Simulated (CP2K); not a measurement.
# SiPH6S+ (SMILES [PH3+][SiH2]S) at PM6

Aim: the energy change on altering one bond length of SiPH6S+ at PM6, from 2 runs. 

The results are computed with CP2K 2026.2.

1 further run of the same task is left out (set aside as unsound or not needed).

## 1. The system as given

SiPH6S+ has 9 atoms, charge +1, and is taken as a singlet. As SMILES, `[PH3+][SiH2]S`. The shape is that of a GFN2-xTB optimisation. This is one conformer, not always the lowest.

Bond lengths: P1–Si2 2.350 Å, Si2–S3 2.121 Å, P1–H4 1.376 Å, P1–H5 1.377 Å, P1–H6 1.376 Å, Si2–H7 1.458 Å, Si2–H8 1.458 Å, S3–H9 1.326 Å. Some angles: P1–Si2–S3 98.4°, P1–Si2–H7 101.2°, P1–Si2–H8 101.2°, S3–Si2–H7 116.8°, S3–Si2–H8 116.8°, Si2–P1–H4 116.6°, Si2–P1–H5 117.7°, Si2–P1–H6 117.9°, Si2–S3–H9 98.1°, H7–Si2–H8 117.0°.

## 2. Energy and gradient at PM6

gas.inp reads:

```
&GLOBAL
    PROJECT gas
    RUN_TYPE ENERGY_FORCE
    PRINT_LEVEL MEDIUM
&END GLOBAL

&FORCE_EVAL
    METHOD QS
    &DFT
        CHARGE 1
        MULTIPLICITY 1
        &QS
            METHOD PM6
            EPS_DEFAULT 1.0E-10
            &SE
                &COULOMB
                    CUTOFF [angstrom] 50
                    RC_RANGE [angstrom] 0
                &END COULOMB
                &EXCHANGE
                    CUTOFF [angstrom] 50
                    RC_RANGE [angstrom] 0
                &END EXCHANGE
            &END SE
        &END QS
        &POISSON
            PERIODIC NONE
            POISSON_SOLVER ANALYTIC
        &END POISSON
        &SCF
            SCF_GUESS ATOMIC
            EPS_SCF 1.0E-06
            MAX_SCF 80
            ADDED_MOS 2
            &DIAGONALIZATION
                ALGORITHM STANDARD
            &END DIAGONALIZATION
            &MIXING
                METHOD DIRECT_P_MIXING
                ALPHA 0.4
            &END MIXING
        &END SCF
        &PRINT
            &MOMENTS
                PERIODIC F
                REFERENCE COM
                MAX_MOMENT 1
            &END MOMENTS
            &MO ON
                ENERGIES T
                OCCUPATION_NUMBERS T
                NDIGITS 6
                &EACH
                    QS_SCF 0
                &END EACH
                ADD_LAST NUMERIC
            &END MO
            &HIRSHFELD OFF
            &END HIRSHFELD
        &END PRINT
    &END DFT
    &SUBSYS
        &CELL
            ABC [angstrom] 13.5 13.9 14.7
            PERIODIC NONE
        &END CELL
        &COORD
            P     -0.733930     0.813520    -0.883130
            Si     0.419800    -0.904130     0.230720
            S      0.980510     0.174330     1.969470
            H     -1.269800     0.501230    -2.111740
            H     -0.034440     1.957110    -1.196030
            H     -1.832820     1.359720    -0.259600
            H     -0.634640    -1.899180     0.384790
            H      1.476970    -1.202260    -0.727890
            H      1.628350    -0.800350     2.593400
        &END COORD
        &TOPOLOGY
            &CENTER_COORDINATES
            &END CENTER_COORDINATES
        &END TOPOLOGY
    &END SUBSYS
    &PRINT
        &FORCES ON
        &END FORCES
    &END PRINT
&END FORCE_EVAL
```

Run with:

```sh
$ OMP_NUM_THREADS=1 cp2k.psmp -i gas.inp > gas.out 2>&1
```

Log, shortened:

```text
CP2K| version string:                                       CP2K version 2026.2
[...]
 GLOBAL| Method name                                                        CP2K
[...]
 GLOBAL| Run type                                                   ENERGY_FORCE
[...]
                             - Atoms:                                          9
[...]
                             - Spherical basis functions:                     33
[...]
 Number of electrons:                                                         20
[...]
     1 P_Mix/Diag. 0.40E+00    0.0     0.74676556       -13.3575301696 -1.34E+01
[...]
    22 DIIS/Diag.  0.18E-06    0.0     0.00000051       -17.2381432338 -5.22E-12
  *** SCF run converged in    22 steps ***
  Core-core repulsion energy [eV]:                            860.70320420601672
  Core Hamiltonian energy [eV]:                              -693.14916679929479
  Two-electron integral energy [eV]:                        -1273.25553983440409
  Electronic energy [eV]:                                   -1329.77693671649695
  Total energy [eV]:                                         -469.07373251048011
  Atomic reference energy [eV]:                               471.73374255764043
  Heat of formation [kcal/mol]:                                61.34129378593052
[...]
 SE_DIPOLE| Moment [Debye]          2.15041959      -0.02489275       4.06283772
 SE_DIPOLE| Derivative [a.u.]       0.00000000       0.00000000       0.00000000
 ENERGY| Total FORCE_EVAL ( QS ) energy [hartree]            -17.238143233845818
 FORCES| Atomic forces [hartree/bohr]
 FORCES|   Atom     x               y               z               |f|
 FORCES|      1  6.77383211E-02 -1.01575223E-01  6.48570756E-02   1.38247771E-01
 FORCES|      2 -4.92627273E-02  7.71107032E-02 -4.50728220E-02   1.02002138E-01
 FORCES|      3 -7.25084683E-03  1.25786961E-02 -5.94505048E-03   1.56889133E-02
 FORCES|      4 -1.64550080E-02 -1.99602960E-02 -4.43215597E-02   5.13184310E-02
 FORCES|      5  3.27125838E-02  3.81945348E-02 -7.97750314E-03   5.09173466E-02
 FORCES|      6 -3.90563095E-02  1.43526650E-02  2.94430206E-02   5.09733829E-02
 FORCES|      7 -2.60251466E-03 -4.29595436E-03  2.45626100E-05   5.02283881E-03
 FORCES|      8  3.22982054E-03 -2.36697628E-03 -3.07215297E-03   5.04702301E-03
 FORCES|      9  1.09466810E-02 -1.40381498E-02  1.20644294E-02   2.15046491E-02
 FORCES| Sum    -9.71445147E-17 -1.38777878E-17  1.66533454E-16
 FORCES| Total atomic force                                       1.93295217E-16
[...]
```

Run time: 1 s. Hardware: 1 thread of Intel Xeon 6975P-C (Granite Rapids), shared host; peak memory 0.18 GiB.

## 3. The distorted shape at the same level

job.inp reads:

```
&GLOBAL
 PROJECT_NAME job
 RUN_TYPE ENERGY_FORCE
 PRINT_LEVEL MEDIUM
&END GLOBAL

&FORCE_EVAL
 METHOD QS
 &DFT
  CHARGE 1
  &QS
   METHOD PM6
   EPS_DEFAULT 1.0E-10
   &SE
    &COULOMB
     CUTOFF [angstrom] 50
     RC_RANGE [angstrom] 0
    &END COULOMB
    &EXCHANGE
     CUTOFF [angstrom] 50
     RC_RANGE [angstrom] 0
    &END EXCHANGE
   &END SE
  &END QS
  &POISSON
   PERIODIC NONE
   POISSON_SOLVER ANALYTIC
  &END POISSON
  &SCF
   SCF_GUESS ATOMIC
   EPS_SCF 1.0E-06
   MAX_SCF 80
   ADDED_MOS 2
   &DIAGONALIZATION
    ALGORITHM STANDARD
   &END DIAGONALIZATION
   &MIXING
    METHOD DIRECT_P_MIXING
    ALPHA 0.4
   &END MIXING
  &END SCF
  # extra output
  &PRINT
   &MOMENTS
    PERIODIC F
    REFERENCE COM
    MAX_MOMENT 1
   &END MOMENTS
   &MO ON
    ENERGIES T
    OCCUPATION_NUMBERS T
    NDIGITS 6
    &EACH
     QS_SCF 0
    &END EACH
    ADD_LAST NUMERIC
   &END MO
   &HIRSHFELD OFF
   &END HIRSHFELD
  &END PRINT
 &END DFT
 # atoms, cell and kinds
 &SUBSYS
  &CELL
   ABC 13.5 13.9 14.7
   PERIODIC NONE
  &END CELL
  &COORD
   P     -0.628217     0.783708    -0.978988
   Si     0.525513    -0.933942     0.134862
   S      1.086223     0.144518     1.873612
   H     -1.164087     0.471418    -2.207598
   H      0.071273     1.927298    -1.291888
   H     -1.727107     1.329908    -0.355458
   H     -0.528927    -1.928992     0.288932
   H      1.476970    -1.202260    -0.727890
   H      1.734063    -0.830162     2.497542
  &END COORD
  &TOPOLOGY
   &CENTER_COORDINATES
   &END CENTER_COORDINATES
  &END TOPOLOGY
 &END SUBSYS
 # extra output
 &PRINT
  &FORCES ON
  &END FORCES
 &END PRINT
&END FORCE_EVAL
```

Run with:

```sh
$ OMP_NUM_THREADS=1 cp2k.psmp -i job.inp > job.out 2>&1
```

Log, shortened:

```text
CP2K| version string:                                       CP2K version 2026.2
[...]
 GLOBAL| Method name                                                        CP2K
[...]
 GLOBAL| Run type                                                   ENERGY_FORCE
[...]
                             - Atoms:                                          9
[...]
                             - Spherical basis functions:                     33
[...]
 Number of electrons:                                                         20
[...]
     1 P_Mix/Diag. 0.40E+00    0.0     0.74665687       -13.3097497463 -1.33E+01
[...]
    22 DIIS/Diag.  0.19E-06    0.0     0.00000052       -17.2301316887 -5.14E-12
  *** SCF run converged in    22 steps ***
  Core-core repulsion energy [eV]:                            864.85883001628235
  Core Hamiltonian energy [eV]:                              -693.93875753313625
  Two-electron integral energy [eV]:                        -1279.55159952494478
  Electronic energy [eV]:                                   -1333.71455729560853
  Total energy [eV]:                                         -468.85572727932623
  Atomic reference energy [eV]:                               471.73374255764043
  Heat of formation [kcal/mol]:                                66.36861424487368
[...]
 ENERGY| Total FORCE_EVAL ( QS ) energy [hartree]            -17.230131688666667
 FORCES| Atomic forces [hartree/bohr]
 FORCES|   Atom     x               y               z               |f|
 FORCES|      1  6.68869991E-02 -1.00934327E-01  6.48411329E-02   1.37353491E-01
 FORCES|      2 -8.38861458E-02  8.73108648E-02 -1.25074786E-02   1.21723086E-01
 FORCES|      3 -7.53224341E-03  1.24821337E-02 -6.03832591E-03   1.57797253E-02
 FORCES|      4 -1.64441590E-02 -1.99365744E-02 -4.42887530E-02   5.12773927E-02
 FORCES|      5  3.26944116E-02  3.81615768E-02 -7.97034627E-03   5.08798282E-02
 FORCES|      6 -3.90419175E-02  1.43677126E-02  2.93858759E-02   5.09336057E-02
 FORCES|      7 -3.08369324E-03 -4.23835204E-03  1.45650636E-04   5.24347272E-03
 FORCES|      8  3.95143312E-02 -1.32141896E-02 -3.56376111E-02   5.48273336E-02
 FORCES|      9  1.08924170E-02 -1.39988447E-02  1.20698555E-02   2.14544591E-02
 FORCES| Sum    -1.38777878E-17  6.93889390E-18 -1.49186219E-16
 FORCES| Total atomic force                                       1.49990897E-16
[...]
```

Run time: 1 s. Hardware: 1 thread of Intel Xeon 6975P-C (Granite Rapids), shared host; peak memory 0.19 GiB.

## 4. What came out

Level: PM6.

```
                                                          quantity          value
                                         first shape: total energy   -17.23814 Eh
                                          first shape: HOMO energy      -13.66 eV
                                          first shape: LUMO energy       -5.08 eV
                                        first shape: HOMO–LUMO gap        8.58 eV
            first shape: heat of formation at this unrelaxed shape  61.3 kcal/mol
                             first shape: largest force on an atom     7.109 eV/Å
                                     distorted shape: total energy   -17.23013 Eh
                                      distorted shape: HOMO energy      -13.65 eV
                                      distorted shape: LUMO energy       -5.02 eV
                                    distorted shape: HOMO–LUMO gap        8.63 eV
        distorted shape: heat of formation at this unrelaxed shape  66.4 kcal/mol
                         distorted shape: largest force on an atom     7.063 eV/Å
energy change with the Si2–H8 bond shortened from 1.458 to 1.312 Å       0.218 eV
```

With the Si2–H8 bond shortened from 1.458 to 1.312 Å the energy rises by 0.22 eV (21.0 kJ/mol). The first shape isn't relaxed at this level, so the change isn't measured from a minimum. The largest force (first shape) is 7.11 eV/Å: too large for a shape near rest, so the state or the gradient is in doubt.
